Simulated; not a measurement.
The input, for the program:

```yaml
crystal:
  periodic: [false, false, false]
  atoms:
    - {symbol: N, position_ang: [0.000000, 0.000000, 0.000000]}
    - {symbol: H, position_ang: [0.757410, 0.759924, 0.757244]}
    - {symbol: H, position_ang: [-0.760718, -0.754720, 0.759131]}
    - {symbol: H, position_ang: [-0.755665, 0.756454, -0.762444]}
    - {symbol: H, position_ang: [0.758973, -0.761658, -0.753931]}
basis:
  gaussian: {orbitals: cc-pVDZ}
total_charge: 1
hamiltonian: {xc: {name: r2SCAN}}
```

```sh
$ dft run in.yaml --threads 1 --pin off --events-out ev --progress --plain --max-ram 2393MiB
```

Output:

```
430 factors; their error is unknown
mean field evaluation 1: about -1526.5620 eV, gradient 8.9e1 eV
mean field evaluation 2: about -1492.5780 eV, gradient 1.2e2 eV
mean field evaluation 4: about -1543.4597 eV, gradient 3.1e0 eV
mean field evaluation 8: about -1543.4586 eV, gradient 1.7e-1 eV
mean field -1543.45869054 eV, -56.7210606836 hartree, gradient 4.1e-6 eV, S^2 0.000000; 0 other end points of the search recorded, 0 dependent functions left out
reference -1543.45869770 eV, -56.7210609468 hartree; 5, 5 occupied and 29, 29 virtual orbitals, 430 factors
Total energy: -1543.45869770 eV, -56.7210609468 hartree
```

Ran on 1 thread of Intel Xeon Platinum 8375C, shared host: 0.54 s wall, 0.15 GiB peak host memory.
